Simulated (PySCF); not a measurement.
# C5H9+: runs on many settings, part 2 of 2

PySCF 2.14.0. Atoms count from 0.

## (6) J couplings: PBE0/STO-3G in tetrahydrofuran

What the job is given:

```
{"job": {"kind": "j", "xc": "PBE0", "basis": "STO-3G", "solvent": "tetrahydrofuran", "scf": {"level_shift": 0.1, "aux": "def2-universal-jkfit"}}, "charge": 1, "multiplicity": 1}
C      2.509408     0.350029     0.541413
C      1.188540     0.349706     0.229978
C      0.293688    -0.540257     0.840508
C     -1.119122    -0.612813     0.595563
C     -1.756780     0.360685    -0.374333
H      3.196930     1.035883     0.069500
H      2.924658    -0.329514     1.272331
H      0.808127     1.048068    -0.503505
H      0.704636    -1.241138     1.561922
H     -1.626542    -0.580670     1.577100
H     -1.341087    -1.657668     0.306342
H     -2.825905     0.177914    -0.430145
H     -1.347482     0.249904    -1.376168
H     -1.609749     1.389399    -0.052646
```

Method: PBE0/STO-3G indirect spin-spin coupling, non-relativistic, IEF-PCM tetrahydrofuran.

Output:

```text
final grid: 104392 points
cycle   1  E = -193.1354964387  dE =  6.476e-01  |g| = 2.373e-01  |ddm| = 4.488e+00
cycle   2  E = -193.1488225416  dE = -1.333e-02  |g| = 1.480e-01  |ddm| = 5.170e-01
cycle   3  E = -193.1555561110  dE = -6.734e-03  |g| = 2.092e-02  |ddm| = 1.885e-01
cycle   4  E = -193.1557075279  dE = -1.514e-04  |g| = 4.577e-03  |ddm| = 3.690e-02
cycle   5  E = -193.1557139809  dE = -6.453e-06  |g| = 2.174e-03  |ddm| = 8.212e-03
cycle   6  E = -193.1557155078  dE = -1.527e-06  |g| = 5.026e-04  |ddm| = 2.610e-03
cycle   7  E = -193.1557155958  dE = -8.799e-08  |g| = 1.331e-04  |ddm| = 7.157e-04
cycle   8  E = -193.1557156031  dE = -7.277e-09  |g| = 2.819e-05  |ddm| = 2.299e-04
cycle   9  E = -193.1557156035  dE = -4.339e-10  |g| = 7.597e-06  |ddm| = 5.690e-05
level shift removed, Fock matrix diagonalised once more
converged SCF energy = -193.1557156035

Indirect spin-spin couplings (Hz)
  i      j    bonds     total        FC       PSO       DSO        SD
  0 C    1 C    1     41.852    48.395    -6.703     0.159         -
  0 C    2 C    2      6.910     5.623     1.338    -0.050         -
  0 C    3 C    3      0.306     0.009     0.377    -0.080         -
  0 C    5 H    1    129.127   130.165    -1.550     0.513         -
  0 C    6 H    1    127.452   128.507    -1.603     0.548         -
  0 C    7 H    2     -5.993    -4.032    -1.456    -0.505         -
  0 C    8 H    3     -1.152    -1.204     0.088    -0.036         -
  0 C    9 H    4      9.370     9.653     0.006    -0.290         -
  0 C   10 H    4     10.175    10.466    -0.002    -0.289         -
  0 C   11 H    5     -0.385    -0.137     0.044    -0.292         -
  0 C   12 H    5      0.225     0.362     0.021    -0.159         -
  0 C   13 H    5      0.229     0.362     0.020    -0.153         -
  1 C    2 C    1     32.219    37.332    -5.327     0.214         -
  1 C    3 C    2     -0.321    -0.011    -0.290    -0.021         -
  1 C    4 C    3      1.718     1.753    -0.054     0.019         -
  1 C    5 H    2     -4.547    -2.777    -1.302    -0.467         -
  1 C    6 H    2     -6.996    -5.164    -1.353    -0.479         -
  1 C    7 H    1    135.991   135.286    -0.247     0.953         -
  1 C    8 H    2     -2.880    -1.450    -1.114    -0.316         -
  1 C    9 H    3     -1.122    -0.770    -0.007    -0.346         -
  1 C   10 H    3     -1.665    -1.328    -0.009    -0.329         -
  1 C   12 H    4     -0.267    -0.369    -0.048     0.150         -
  1 C   13 H    4     -0.268    -0.375    -0.046     0.153         -
  2 C    3 C    1     27.422    31.175    -3.959     0.207         -
  2 C    4 C    2     -2.140    -1.879    -0.239    -0.022         -
  2 C    5 H    3      2.731     3.173     0.065    -0.506         -
  2 C    6 H    3     -0.129    -0.281     0.162    -0.010         -
  2 C    7 H    2     -2.611    -1.098    -1.183    -0.330         -
  2 C    8 H    1    122.514   123.573    -1.875     0.816         -
  2 C    9 H    2     -3.903    -3.373    -0.394    -0.135         -
  2 C   10 H    2     -3.989    -3.537    -0.329    -0.124         -
  2 C   11 H    3      5.144     5.581     0.017    -0.454         -
  2 C   12 H    3      1.147     1.439    -0.217    -0.076         -
  2 C   13 H    3      1.290     1.558    -0.204    -0.064         -
  3 C    4 C    1     28.618    29.169    -0.730     0.179         -
  3 C    5 H    4      1.051     1.285     0.074    -0.308         -
  3 C    6 H    4      0.548     0.679     0.107    -0.239         -
  3 C    7 H    3      1.322     1.531    -0.195    -0.014         -
  3 C    8 H    2     -1.894    -0.883    -0.721    -0.290         -
  3 C    9 H    1     98.756    97.819     0.031     0.906         -
  3 C   10 H    1     97.587    96.633     0.044     0.910         -
  3 C   11 H    2     -3.614    -3.462     0.044    -0.195         -
  3 C   12 H    2     -4.724    -4.544     0.016    -0.196         -
  3 C   13 H    2     -4.747    -4.571     0.016    -0.192         -
  4 C    6 H    5     -0.155     0.037     0.039    -0.231         -
  4 C    8 H    3      3.496     3.944     0.020    -0.468         -
  4 C    9 H    2     -3.586    -3.349    -0.004    -0.233         -
  4 C   10 H    2     -3.820    -3.589    -0.002    -0.230         -
  4 C   11 H    1    107.237   106.689    -0.107     0.655         -
  4 C   12 H    1    105.894   105.307    -0.110     0.698         -
  4 C   13 H    1    105.844   105.256    -0.110     0.698         -
  5 H    6 H    2     -7.574    -4.548     0.511    -3.537         -
  5 H    7 H    3      6.099     6.971    -0.255    -0.617         -
  5 H    8 H    4     -0.398     1.123     0.229    -1.750         -
  5 H    9 H    5     -5.516    -4.533     0.199    -1.183         -
  5 H   10 H    5     -5.975    -5.000     0.196    -1.171         -
  5 H   11 H    6     -0.650     0.125     0.181    -0.956         -
  5 H   12 H    6     -0.508    -0.150     0.070    -0.428         -
  5 H   13 H    6     -0.507    -0.151     0.069    -0.425         -
  6 H    7 H    3     11.268    14.366     0.080    -3.178         -
  6 H    8 H    4      2.599     1.592    -0.361     1.368         -
  6 H    9 H    5     -5.251    -4.648     0.130    -0.733         -
  6 H   10 H    5     -5.680    -5.059     0.132    -0.753         -
  6 H   11 H    6     -0.696     0.121     0.206    -1.023         -
  6 H   12 H    6     -0.846    -0.156     0.155    -0.844         -
  6 H   13 H    6     -0.823    -0.156     0.149    -0.816         -
  7 H    8 H    3      8.796    11.630     0.197    -3.031         -
  7 H    9 H    4     -0.640     0.465     0.271    -1.376         -
  7 H   10 H    4     -0.458     0.572     0.250    -1.281         -
  7 H   11 H    5     -0.979    -0.136     0.232    -1.075         -
  7 H   12 H    5      1.387    -0.065    -0.406     1.858         -
  7 H   13 H    5      1.322    -0.053    -0.390     1.765         -
  8 H    9 H    3      1.817     2.223    -0.048    -0.359         -
  8 H   10 H    3      1.408     1.852    -0.017    -0.427         -
  8 H   11 H    4     -0.812     0.535     0.347    -1.694         -
  8 H   12 H    4     -2.160    -0.802     0.260    -1.618         -
  8 H   13 H    4     -2.141    -0.811     0.257    -1.587         -
  9 H   10 H    2    -31.446   -30.438     0.395    -1.402         -
  9 H   11 H    3      2.180     2.581     0.020    -0.421         -
  9 H   12 H    3      4.966     7.215     0.610    -2.859         -
  9 H   13 H    3      0.038     0.670     0.095    -0.727         -
 10 H   11 H    3      2.156     2.601     0.036    -0.481         -
 10 H   12 H    3      0.203     0.786     0.077    -0.659         -
 10 H   13 H    3      4.749     6.998     0.614    -2.862         -
 11 H   12 H    2    -15.400   -13.355     0.559    -2.604         -
 11 H   13 H    2    -15.319   -13.268     0.559    -2.610         -
 12 H   13 H    2    -14.700   -12.706     0.545    -2.539         -
```

Wall time 2.6 s (1 thread of Arm Neoverse V2, shared host); peak memory 0.5 GiB.

The basis is not made for couplings: without tight functions at the nuclei these values are rough.

Beyond four bonds or across contacts, the largest of 1 Hz or more: H5–H10 -6.0 Hz, H6–H10 -5.7 Hz, H5–H9 -5.5 Hz, H6–H9 -5.3 Hz.

Couplings of 1 Hz or more over one to four bonds, nine at most for each number, with means over like pairs (isotopes 13C, 1H):

| pair | bonds | J (Hz) | Fermi contact (Hz) | dihedral (°) |
| --- | --- | --- | --- | --- |
| C1–H7 | 1 | 136.0 | 135.3 | – |
| C0–H5 | 1 | 129.1 | 130.2 | – |
| C0–H6 | 1 | 127.5 | 128.5 | – |
| C2–H8 | 1 | 122.5 | 123.6 | – |
| C4–H11 | 1 | 106.3 | 105.8 | – |
| C3–H9 | 1 | 98.2 | 97.2 | – |
| C0–C1 | 1 | 41.9 | 48.4 | – |
| C1–C2 | 1 | 32.2 | 37.3 | – |
| C3–C4 | 1 | 28.6 | 29.2 | – |
| H9–H10 | 2 | -31.4 | -30.4 | – |
| H11–H12 | 2 | -15.1 | -13.1 | – |
| H5–H6 | 2 | -7.6 | -4.5 | – |
| C1–H6 | 2 | -7.0 | -5.2 | – |
| C0–C2 | 2 | 6.9 | 5.6 | – |
| C0–H7 | 2 | -6.0 | -4.0 | – |
| C1–H5 | 2 | -4.5 | -2.8 | – |
| C3–H11 | 2 | -4.4 | -4.2 | – |
| C2–H9 | 2 | -3.9 | -3.5 | – |
| H6–H7 | 3 | 11.3 | 14.4 | 180 |
| H7–H8 | 3 | 8.8 | 11.6 | 179 |
| H5–H7 | 3 | 6.1 | 7.0 | 0 |
| C4–H8 | 3 | 3.5 | 3.9 | 179 |
| C2–H5 | 3 | 2.7 | 3.2 | 180 |
| C2–H11 | 3 | 2.5 | 2.9 | – |
| H9–H11 | 3 | 2.4 | 3.5 | – |
| C1–C4 | 3 | 1.7 | 1.8 | -2 |
| H8–H9 | 3 | 1.6 | 2.0 | 51 |
| C0–H9 | 4 | 9.8 | 10.1 | – |
| H6–H8 | 4 | 2.6 | 1.6 | – |
| H8–H11 | 4 | -1.7 | -0.4 | – |
| C3–H5 | 4 | 1.1 | 1.3 | – |

Means hide unlike values in this fixed geometry: H9–H11 from 0.0 to 5.0 Hz. They hold only if the pairs exchange fast.

The spin-dipole term was not solved, so all couplings lack that part.

Shifts (PBE0/6-31G*, unscaled) and these couplings together give the proton spectrum at 400 MHz below.

¹H NMR δ 10.73 (d of d of sext, J = 8.8, 2.6, 1.7 Hz, 1H), 9.48 (dq, J = 7.6, 5.9 Hz, 1H), 9.01 (m, 1H), 8.68 (ddd, J = 11.3, 8.8, 6.1 Hz, 1H), 4.63 (tqd, J = 5.6, 2.4, 1.6 Hz, 2H), 1.92 (q, J = 2.2 Hz, 3H). The letters are first-order; like nuclei with unlike couplings give more lines.

## (7) Comparing the runs: electronic excitations

Excitations and ground-state properties, with basis size and wall time:

| run | lowest singlet (eV) | brightest (eV) | f | gap (eV) | α (Å³) | functions | time |
| --- | --- | --- | --- | --- | --- | --- | --- |
| KT2/def2-TZVP | 3.72 | 3.72 | 0.001 | 3.34 | 9.16 | 209 | 29 s |
| PBE0/def2-SVPD | 4.49 | 4.74 | 0.127 | 5.26 | 9.00 | 172 | 10 s |

## (8) What came out

What follows sums up all 2 parts.

| quantity | value |
| --- | --- |
| lowest singlet (KT2/def2-TZVP) | 3.72 eV (334 nm), f = 0.001 |
| lowest triplet | 2.83 eV |
| ¹³C shifts against TMS (PBE0/6-31G*) | 243.2, 194.0, 136.2, 49.3, 9.4 ppm |
| ¹H shifts against TMS (PBE0/6-31G*, means over atoms taken as alike) | 10.73, 9.48, 9.01, 8.68, 4.63, 1.92 ppm |
| largest coupling of the table (PBE0/STO-3G) | ¹J(C,H) C1–H7, 136.0 Hz |
| range of the lowest singlet | 3.72 to 4.49 eV |
| property runs in this session | 5, of which 1 failed and 1 gave unsound results |

What this shows: A minimal basis gives no usable values, so read them as a test of settings alone. The first singlet state (HOMO−1→LUMO 0.99) lies at 3.72 eV and is dark. The lowest triplet lies 0.89 eV below the lowest singlet. The lowest singlet moves an electron between orbitals on different atoms, a charge-transfer state, which KT2 without long-range exact exchange places too low; its energy and rank are unsure. At PBE0/6-31G*: The largest span, 344 ppm, is at C2, where the paramagnetic term is -301 ppm. The basis of PBE0/STO-3G has no polarisation functions, so its couplings are far from converged. In the run at PBE0/STO-3G, the largest coupling of the table is C1–H7, 136.0 Hz, of which the Fermi-contact term gives 135.3 Hz. Couplings across rotatable bonds belong to this one conformer; where others are populated, the observed values are averages. The lowest singlet runs from 3.72 eV (KT2/def2-TZVP) to 4.49 eV (PBE0/def2-SVPD), while the orbital gap spans 3.34 to 5.26 eV. The lowest state need not be the same one in every run. The runs solved for a few states only, so the brightest column depends on that window. Couplings from bases without tight functions are rough.
